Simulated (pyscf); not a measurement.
# Concerted two-bond exchange: HO–P•–OH + H₂ → •O–PH–OH + H₂

Gas phase, doublet surface, charge 0. Bonds broken: O1–H4, H5–H7. Bonds formed: P2–H7, H4–H5. Structures and frequencies: ωB97X-D3(BJ)/def2-SVP in PySCF.

Transition state (Å):

```xyz
7

O      0.5491    -0.4032    -0.5739
P     -0.5572     0.6367    -0.2826
O      0.1152     2.1197    -0.4434
H      0.4324    -0.9841     0.6740
H      0.0455    -0.8971     1.5545
H      1.0461     2.0508    -0.7115
H     -0.5591     0.0531     1.2866
```

One imaginary mode, 2044i cm⁻¹; descent along it reached the two sides named.

| bond | change | reactant side (Å) | saddle | product side |
|---|---|---|---|---|
| O1–H4 | breaks | 0.966 | 1.381 | 2.482 |
| H5–H7 | breaks | 0.761 | 1.158 | 3.2 |
| P2–H7 | forms | 3.1 | 1.674 | 1.429 |
| H4–H5 | forms | 2.462 | 0.966 | 0.762 |

Electronic energies relative to the separated reactants (kcal/mol):

```tsv
level	barrier	reaction energy	reverse barrier
ωB97X-D3(BJ)/def2-TZVP	48.6	+2.4	46.2
PBE/def2-TZVP	36.4	0.0	36.3
r²SCAN/def2-TZVP	40.1	-1.2	41.3
B3LYP-D3(BJ)/def2-TZVP	44.8	+1.9	43.0
PBE0-D3(BJ)/def2-TZVP	42.7	+2.2	40.5
M06-2X/def2-TZVP	52.0	+5.7	46.2
ωB97M-D3(BJ)/def2-TZVP	48.1	+4.2	43.9
HF/def2-TZVP	73.5	+6.6	66.8
```

With ωB97M-D3(BJ)/def2-TZVP energies and thermal terms (ideal gas, 1 atm, RRHO with modes under 100 cm⁻¹ raised to 100, one conformer, R ln 2 for chiral ones without a mode under 150 cm⁻¹), in kcal/mol:

```tsv
T (K)	ΔH‡	ΔG‡	ΔH	ΔG
298	46.0	55.6	+3.2	+4.1
600	44.9	65.9	+2.8	+5.2
900	44.9	76.5	+2.7	+6.4
1200	45.3	87.0	+2.8	+7.6
```

One saddle was located; it need not be the lowest between these sides.
